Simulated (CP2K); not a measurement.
# CH3NO (SMILES CN=O) at PM6

What is the vertical ionisation energy of CH3NO at PM6? 

The calculation is run with CP2K 2026.2.

1 further run of the same task is left out (set aside as unsound or not needed).

### Step 1. The system as given

CH3NO: 6 atoms, total charge 0, spin state singlet. SMILES: `CN=O`. Geometry: relaxed at PBE0-D4/def2-TZVP.

Bond lengths: C1–N2 1.468 Å, N2–O3 1.193 Å, C1–H4 1.094 Å, C1–H5 1.094 Å, C1–H6 1.092 Å. Angles: C1–N2–O3 113.9°, N2–C1–H4 106.8°, N2–C1–H5 106.8°, N2–C1–H6 111.9°, H4–C1–H5 107.0°, H4–C1–H6 112.0°, H5–C1–H6 112.0°.

### Step 2. The energy at PM6

molecule.inp reads:

```
&GLOBAL
  PROJECT_NAME molecule
  RUN_TYPE ENERGY
  PRINT_LEVEL MEDIUM
&END GLOBAL
&FORCE_EVAL
  METHOD QUICKSTEP
  &DFT
    CHARGE 0
    MULTIPLICITY 1
    &QS
      METHOD PM6
      EPS_DEFAULT 1.0E-10
      &SE
        &COULOMB
          CUTOFF [angstrom] 50
          RC_RANGE [angstrom] 0
        &END COULOMB
        &EXCHANGE
          CUTOFF [angstrom] 50
          RC_RANGE [angstrom] 0
        &END EXCHANGE
      &END SE
    &END QS
    &POISSON
      PERIODIC NONE
      POISSON_SOLVER ANALYTIC
    &END POISSON
    &SCF
      SCF_GUESS ATOMIC
      EPS_SCF 1.0E-06
      MAX_SCF 30
      &OT ON
        MINIMIZER DIIS
        PRECONDITIONER FULL_ALL
      &END OT
      &OUTER_SCF
        EPS_SCF 1.0E-06
        MAX_SCF 5
      &END OUTER_SCF
    &END SCF
    &PRINT
      &MOMENTS
        PERIODIC F
        REFERENCE COM
        MAX_MOMENT 1
      &END MOMENTS
      &MO_CUBES
        NLUMO 1
        NHOMO -1
        WRITE_CUBE F
      &END MO_CUBES
      &HIRSHFELD OFF
      &END HIRSHFELD
    &END PRINT
  &END DFT
  &SUBSYS
    &CELL
      ABC [angstrom] 18 18 18.4
      PERIODIC NONE
    &END CELL
    &COORD
      UNIT bohr
      C     -0.3275273     0.5575826    -0.4866045
      N     -0.1767083    -1.7575965     1.0344928
      O      1.8146851    -2.0584787     2.0475183
      H     -0.8217096    -0.0215996    -2.4078323
      H     -1.9222294     1.6498065     0.2445495
      H      1.4334895     1.6303234    -0.4321615
    &END COORD
    &TOPOLOGY
      &CENTER_COORDINATES
      &END CENTER_COORDINATES
    &END TOPOLOGY
  &END SUBSYS
&END FORCE_EVAL
```

Run with:

```bash
$ OMP_NUM_THREADS=1 cp2k.psmp -i molecule.inp > molecule.out 2>&1
```

The log of the run, shortened:

```text
CP2K| version string:                                       CP2K version 2026.2
[...]
 GLOBAL| Method name                                                        CP2K
[...]
 GLOBAL| Run type                                                         ENERGY
[...]
                             - Atoms:                                          6
[...]
                             - Spherical basis functions:                     15
[...]
 Number of electrons:                                                         18
[...]
     1 OT DIIS     0.15E+00    0.0     0.36207151       -19.8731669389 -1.99E+01
[...]
    10 OT DIIS     0.15E+00    0.0     0.00000094       -23.2266460291 -5.73E-11
  *** SCF run converged in    10 steps ***
  Core-core repulsion energy [eV]:                            896.87332721272901
  Core Hamiltonian energy [eV]:                             -1027.88160783306535
  Two-electron integral energy [eV]:                        -1002.04180035410616
  Electronic energy [eV]:                                   -1528.90250801011848
  Total energy [eV]:                                         -632.02918079738936
  Atomic reference energy [eV]:                               632.69254269713520
  Heat of formation [kcal/mol]:                                15.29749003096591
[...]
 SE_DIPOLE| Moment [Debye]          0.64883620      -1.76125787       1.37873697
 SE_DIPOLE| Derivative [a.u.]       0.00000000       0.00000000       0.00000000
 *** WARNING in qs_scf_post_se.F:140 :: Printing of MO cube files not ***
 *** implemented for Semi-Empirical method.                           ***
 ENERGY| Total FORCE_EVAL ( QS ) energy [hartree]            -23.226646029070242
[...]
```

Wall time 0.58 s (1 thread of Arm Neoverse V1, shared host).

### Step 3. The doublet cation

calc.inp reads:

```
&GLOBAL
    PROJECT_NAME calc
    RUN_TYPE ENERGY
    PRINT_LEVEL MEDIUM
&END GLOBAL

&FORCE_EVAL
    METHOD QS
    &DFT
        CHARGE 1
        MULTIPLICITY 2
        UNRESTRICTED_KOHN_SHAM T
        # Quickstep
        &QS
            METHOD PM6
            EPS_DEFAULT 1.0E-10
            &SE
                &COULOMB
                    CUTOFF [angstrom] 50
                    RC_RANGE [angstrom] 0
                &END COULOMB
                &EXCHANGE
                    CUTOFF [angstrom] 50
                    RC_RANGE [angstrom] 0
                &END EXCHANGE
            &END SE
        &END QS
        &POISSON
            PERIODIC NONE
            POISSON_SOLVER ANALYTIC
        &END POISSON
        &SCF
            SCF_GUESS ATOMIC
            EPS_SCF 1.0E-06
            MAX_SCF 30
            &OT ON
                MINIMIZER DIIS
                PRECONDITIONER FULL_ALL
            &END OT
            &OUTER_SCF
                EPS_SCF 1.0E-06
                MAX_SCF 5
            &END OUTER_SCF
        &END SCF
        &PRINT
            &MOMENTS
                PERIODIC F
                REFERENCE COM
                MAX_MOMENT 1
            &END MOMENTS
            &MO_CUBES
                NLUMO 1
                NHOMO -1
                WRITE_CUBE F
            &END MO_CUBES
            &HIRSHFELD OFF
            &END HIRSHFELD
        &END PRINT
    &END DFT
    &SUBSYS
        # box in angstrom
        &CELL
            ABC [angstrom] 18 18 18.4
            PERIODIC NONE
        &END CELL
        &COORD
            UNIT bohr
            C     -0.3275273     0.5575826    -0.4866045
            N     -0.1767083    -1.7575965     1.0344928
            O      1.8146851    -2.0584787     2.0475183
            H     -0.8217096    -0.0215996    -2.4078323
            H     -1.9222294     1.6498065     0.2445495
            H      1.4334895     1.6303234    -0.4321615
        &END COORD
        &TOPOLOGY
            &CENTER_COORDINATES
            &END CENTER_COORDINATES
        &END TOPOLOGY
    &END SUBSYS
&END FORCE_EVAL
```

Run with:

```bash
$ OMP_NUM_THREADS=1 cp2k.psmp -i calc.inp > calc.out 2>&1
```

The log of the run, shortened:

```text
CP2K| version string:                                       CP2K version 2026.2
[...]
 GLOBAL| Method name                                                        CP2K
[...]
 GLOBAL| Run type                                                         ENERGY
[...]
                             - Atoms:                                          6
[...]
                             - Spherical basis functions:                     15
[...]
 Number of electrons:                                                          9
[...]
     1 OT DIIS     0.15E+00    0.0     0.18953719       -19.5101749072 -1.95E+01
[...]
    19 OT DIIS     0.15E+00    0.0     0.00000080       -22.8875364716 -2.66E-10
  *** SCF run converged in    19 steps ***
  Core-core repulsion energy [eV]:                            896.87332721272901
  Core Hamiltonian energy [eV]:                              -977.20331294679318
  Two-electron integral energy [eV]:                        -1084.94310945138614
  Electronic energy [eV]:                                   -1519.67486767248602
  Total energy [eV]:                                         -622.80154045975712
  Atomic reference energy [eV]:                               632.69254269713520
  Heat of formation [kcal/mol]:                               228.09194827215941
[...]
 SE_DIPOLE| Moment [Debye]          0.18180261      -1.08685662       0.76078562
 SE_DIPOLE| Derivative [a.u.]       0.00000000       0.00000000       0.00000000
 *** WARNING in qs_scf_post_se.F:140 :: Printing of MO cube files not ***
 *** implemented for Semi-Empirical method.                           ***
 ENERGY| Total FORCE_EVAL ( QS ) energy [hartree]            -22.887536471604317
[...]
```

Run time: 1.1 s. Hardware: 1 thread of Arm Neoverse V1, shared host.

### Step 4. What came out

Level: PM6.

```
                                          quantity           value
                       singlet CH3NO: total energy    -23.22665 Eh
                      singlet CH3NO: dipole moment          2.33 D
                  singlet CH3NO: heat of formation   15.3 kcal/mol
                      doublet cation: total energy    -22.88754 Eh
                 doublet cation: heat of formation  228.1 kcal/mol
vertical ionisation energy (to the doublet cation)        9.228 eV
```

In words: Removing an electron at fixed nuclei costs 9.23 eV (213 kcal/mol).
